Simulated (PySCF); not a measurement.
Geometries of 5 isomers of C4H7NO, from PBE0-D3(BJ)/def2-SVP geometry optimisation, gas phase in PySCF 2.14.0. One conformer each, no zero-point energy, no frequencies.

Task: Which is lowest in electronic energy at this level?
A.
```xyz
13
angstrom
C      2.221    0.115    0.479
O      1.002   -0.358   -0.008
C     -0.076    0.470    0.286
C     -1.319   -0.188   -0.298
C     -2.523    0.599   -0.082
N     -3.469    1.239    0.099
H      2.213    0.220    1.581
H      2.488    1.097    0.043
H      2.996   -0.613    0.202
H     -0.197    0.605    1.380
H      0.056    1.482   -0.150
H     -1.173   -0.342   -1.379
H     -1.450   -1.184    0.152
```
B.
```xyz
13
angstrom
N      1.616    1.528    0.053
C      0.618    0.748    0.546
O      0.270    0.791    1.710
C     -0.026   -0.167   -0.446
C     -0.513   -1.492    0.084
C     -1.498   -0.432   -0.252
H      2.087    2.159    0.686
H      1.910    1.484   -0.911
H      0.354   -0.140   -1.472
H     -0.318   -1.675    1.144
H     -0.423   -2.360   -0.574
H     -2.112   -0.543   -1.149
H     -1.964    0.099    0.582
```
C.
```xyz
13
angstrom
C     -1.979   -0.469    0.402
C     -0.795    0.212   -0.233
O     -0.825    0.740   -1.319
N      0.346    0.221    0.559
C      1.673    0.094    0.052
C      1.099   -0.925    0.985
H     -2.021   -0.277    1.483
H     -1.897   -1.559    0.257
H     -2.898   -0.124   -0.087
H      1.778   -0.175   -1.005
H      2.406    0.819    0.423
H      1.405   -0.952    2.036
H      0.837   -1.901    0.557
```
D.
```xyz
13
angstrom
C      1.774    0.392    0.795
O      0.409    0.089    0.897
C     -0.208   -0.222   -0.314
C     -1.613   -0.718   -0.024
C     -0.233    0.948   -1.223
N     -0.236    1.871   -1.922
H      2.347   -0.451    0.365
H      2.140    0.588    1.811
H      1.953    1.289    0.175
H      0.362   -1.011   -0.848
H     -1.551   -1.601    0.626
H     -2.135   -0.985   -0.952
H     -2.184    0.063    0.498
```
E.
```xyz
13
angstrom
C     -0.130    1.520   -0.589
C     -0.396    0.316   -0.055
C     -1.762   -0.252   -0.065
N     -2.100   -1.381    0.402
O      0.485   -0.512    0.533
C      1.825   -0.110    0.603
H      0.862    1.970   -0.602
H     -0.949    2.086   -1.036
H     -2.529    0.389   -0.528
H     -1.268   -1.841    0.792
H      2.375   -0.916    1.105
H      2.250    0.048   -0.404
H      1.936    0.822    1.185
```

Result: B. That is cyclopropanecarboxamide (`C1(C(=O)N)CC1`), 20.2 kcal/mol below the next.

```
         SMILES                       atoms numbered as above      E (Eh)  relative (kcal/mol)  relative (kJ/mol)  dipole (D)
    NC(=O)C1CC1    [NH2:1][C:2](=[O:3])[CH:4]1[CH2:5][CH2:6]1  -286.08288                  0.0                0.0        3.64
    CC(=O)N1CC1     [CH3:1][C:2](=[O:3])[N:4]1[CH2:5][CH2:6]1  -286.05068                 20.2               84.6        3.26
        COCCC#N         [CH3:1][O:2][CH2:3][CH2:4][C:5]#[N:6]  -286.03999                 26.9              112.6        3.76
 CO[C@@H](C)C#N      [CH3:1][O:2][C@@H:3]([CH3:4])[C:5]#[N:6]  -286.03890                 27.6              115.5        3.15
[H]/N=C\C(=C)OC  [H]/[N:4]=[CH:3]\[C:2](=[CH2:1])[O:5][CH3:6]  -286.02643                 35.4              148.2        3.52
```

As drawn, the lowest has a three-membered ring, a C=O bond and a C(=O)–N unit, which the highest lacks; the highest has a C=N bond and a C=C bond outside aromatic rings, which the lowest lacks.

Cost: 5 timed runs behind this (PBE0-D3(BJ)/def2-SVP geometry optimisation; inputs of 13 atoms) took 17 to 47 s of wall time each (median 34 s), on one thread of AMD EPYC 7B13 or AMD EPYC 9R45 (where recorded). Some hosts were shared with other jobs.
